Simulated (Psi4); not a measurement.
**BH5O (B(H2O)H3) at HF/CBS (density fitting, extrapolation scf/aug-cc-pv[dt]z)**

What is the vertical ionisation energy of BH5O (B(H2O)H3) at HF/CBS (density fitting, extrapolation scf/aug-cc-pv[dt]z)? 

The calculation is run with Psi4 1.11.

6 further runs of the same task are left out: 1 that didn't finish, 5 set aside as unsound or not needed.

### Step 1. The molecule

The species is BH5O (7 atoms), meant as a singlet with charge 0. SMILES: `[H]B([H])([H])<-O`. The coordinates come from a GFN2-xTB relaxation.

Bond lengths: B1–O2 1.700 Å, O2–H3 0.963 Å, O2–H4 0.962 Å, B1–H5 1.182 Å, B1–H6 1.191 Å, B1–H7 1.182 Å. Angles: B1–O2–H3 102.2°, B1–O2–H4 102.2°, O2–B1–H5 103.7°, O2–B1–H6 104.3°, O2–B1–H7 103.7°, H3–O2–H4 109.6°, H5–B1–H6 114.2°, H5–B1–H7 114.8°, H6–B1–H7 114.2°.

### Step 2. A single-point energy at HF/CBS (density fitting, extrapolation scf/aug-cc-pv[dt]z)

bh5o.py reads:

```python
import psi4

psi4.set_memory(1600000000)
psi4.set_num_threads(1)
psi4.set_output_file('output.dat', False)

m = psi4.geometry("""
0 1
B      0.067800    -0.111690    -0.668890
O      0.100820    -0.146640     1.030730
H     -0.836060    -0.142600     1.252490
H      0.486320     0.708910     1.244780
H      1.210120    -0.068530    -0.970290
H     -0.544260     0.876330    -0.930190
H     -0.484730    -1.115770    -0.958620
units angstrom
""")

psi4.set_options({
    'freeze_core': True,
})

result, w = psi4.energy("scf/aug-cc-pv[dt]z", molecule=m, return_wfn=True)
print(f'scf/aug-cc-pv[dt]z energy: {result:.10f} Eh')
for k, v in sorted(psi4.core.scalar_variables().items()):
    print(f'{k:45s} {v:18.10f}')
```

The run is started by

```
$ python bh5o.py
```

output.dat (excerpt; [...] marks lines left out):

```text
[...]
  Running in c1 symmetry.
[...]
  Nuclear repulsion =   38.322877331886730
[...]
  Multiplicity = 1
[...]
  Nalpha       = 9
  Nbeta        = 9
[...]
    Number of basis functions: 207
[...]
   @DF-RHF iter   1:  -102.38378400321909   -6.90097e-01   1.90510e-03 ADIIS/DIIS
[...]
   @DF-RHF iter   8:  -102.43724079883017   -1.83957e-08   2.38999e-07 DIIS
[...]
    Orbital Energies [Eh]
    ---------------------
    Doubly Occupied:
       1A    -20.671986     2A     -7.559399     3A     -1.459888
       4A     -0.822124     5A     -0.750452     6A     -0.664064
       7A     -0.566772     8A     -0.440779     9A     -0.434007
[...]
  @DF-RHF Final Energy:  -102.43724079883017
   => Energetics <=
    Nuclear Repulsion Energy =             38.3228773318867297
    One-Electron Energy =                -214.7812619488968551
    Two-Electron Energy =                  74.0211438181799508
    Total Energy =                       -102.4372407988301745
[...]
 Multipole Moments:
 ------------------------------------------------------------------------------------
     Multipole            Electronic (a.u.)      Nuclear  (a.u.)        Total (a.u.)
 ------------------------------------------------------------------------------------
 L = 1.  Multiply by 2.5417464519 to convert [e a0] to [Debye]
 Dipole X            :          0.1329236           -0.4776434           -0.3447199
 Dipole Y            :         -0.1862766            0.7347283            0.5484517
 Dipole Z            :          2.2073892           -0.7181296            1.4892596
 Magnitude           :                                                    1.6240460
[...]
```

Standard output:

```text
scf/aug-cc-pv[dt]z energy: -102.4747670651 Eh
CBS CORRELATION ENERGY                              0.0000000000
CBS NUMBER                                          2.0000000000
CBS REFERENCE ENERGY                             -102.4747670651
CBS TOTAL ENERGY                                 -102.4747670651
CURRENT CORRELATION ENERGY                          0.0000000000
CURRENT ENERGY                                   -102.4747670651
CURRENT REFERENCE ENERGY                         -102.4747670651
NUCLEAR REPULSION ENERGY                           38.3228773319
```

It took 6 s on 1 thread of AMD EPYC 7B13 (Zen 3), shared host; peak memory 0.38 GiB.

### Step 3. The doublet cation

bh5o.xyz reads:

```xyz
7
BH5O
B      0.067800    -0.111690    -0.668890
O      0.100820    -0.146640     1.030730
H     -0.836060    -0.142600     1.252490
H      0.486320     0.708910     1.244780
H      1.210120    -0.068530    -0.970290
H     -0.544260     0.876330    -0.930190
H     -0.484730    -1.115770    -0.958620
```

calc.py reads:

```python
import psi4

psi4.set_memory('1600 MB')
psi4.set_num_threads(1)
psi4.set_output_file('bh5o.out', False)

with open('bh5o.xyz') as f:
    atoms = ''.join(f.readlines()[2:])
geom = psi4.geometry('1 2\n' + atoms + '')

options = {'reference': 'uhf', 'freeze_core': True}
psi4.set_options(options)

energy_value = psi4.energy('scf/aug-cc-pv[dt]z', molecule=geom)
print(f'total energy {energy_value:.8f} hartree = {energy_value * 27.211386:.5f} eV')
```

The run is started by

```
$ python calc.py
```

bh5o.out (excerpt; [...] marks lines left out):

```text
[...]
  Running in c1 symmetry.
[...]
  Nuclear repulsion =   38.322877331886730
[...]
  Multiplicity = 2
[...]
  Nalpha       = 9
  Nbeta        = 8
[...]
    Number of basis functions: 207
[...]
   @DF-UHF iter   1:  -102.00038227507441   -3.06695e-01   1.59235e-03 ADIIS/DIIS
[...]
   @DF-UHF iter  11:  -102.05046714154093   -3.36292e-08   5.77728e-07 DIIS
[...]
   @S^2 Observed:                7.653834551E-01
[...]
    Orbital Energies [Eh]
    ---------------------
    Alpha Occupied:
       1A    -20.923560     2A     -7.909525     3A     -1.706675
       4A     -1.086986     5A     -1.063046     6A     -0.952864
       7A     -0.858091     8A     -0.820321     9A     -0.757110
    Alpha Virtual:
      10A     -0.137539    11A     -0.092781    12A     -0.089853
      13A     -0.070330    14A     -0.052576    15A     -0.045934
      16A     -0.038433    17A     -0.027571    18A     -0.018688
      19A     -0.001377    20A      0.013737    21A      0.019396
      22A      0.043891    23A      0.074150    24A      0.080804
      25A      0.092721    26A      0.103014    27A      0.103418
[...]
  @DF-UHF Final Energy:  -102.05046714154093
   => Energetics <=
    Nuclear Repulsion Energy =             38.3228773318867297
    One-Electron Energy =                -209.6485999348028031
    Two-Electron Energy =                  69.2752554613751386
    Total Energy =                       -102.0504671415409348
  UHF NO Occupations:
  HONO-2 :    7  A 1.9984661
  HONO-1 :    8  A 1.9940418
[...]
 Multipole Moments:
 ------------------------------------------------------------------------------------
     Multipole            Electronic (a.u.)      Nuclear  (a.u.)        Total (a.u.)
 ------------------------------------------------------------------------------------
 L = 1.  Multiply by 2.5417464519 to convert [e a0] to [Debye]
 Dipole X            :         -0.1531333           -0.4776434           -0.6307767
 Dipole Y            :          0.2814589            0.7347283            1.0161872
 Dipole Z            :          0.5250405           -0.7181296           -0.1930891
 Magnitude           :                                                    1.2115276
[...]
```

On the terminal:

```text
total energy -102.08746811 hartree = -2777.94150 eV
```

It took 7.8 s on 1 thread of AMD EPYC 7B13 (Zen 3), shared host; peak memory 0.38 GiB.

### Step 4. Summary of results

Level: HF/CBS (density fitting, extrapolation scf/aug-cc-pv[dt]z).

```
                                          quantity          value
                        singlet BH5O: total energy  -102.47477 Eh
                      doublet cation: total energy  -102.08747 Eh
 doublet cation: ⟨S²⟩ of the reference determinant          0.765
vertical ionisation energy (to the doublet cation)      10.539 eV
```

In words: Removing an electron at fixed nuclei costs 10.54 eV (1017 kJ/mol).
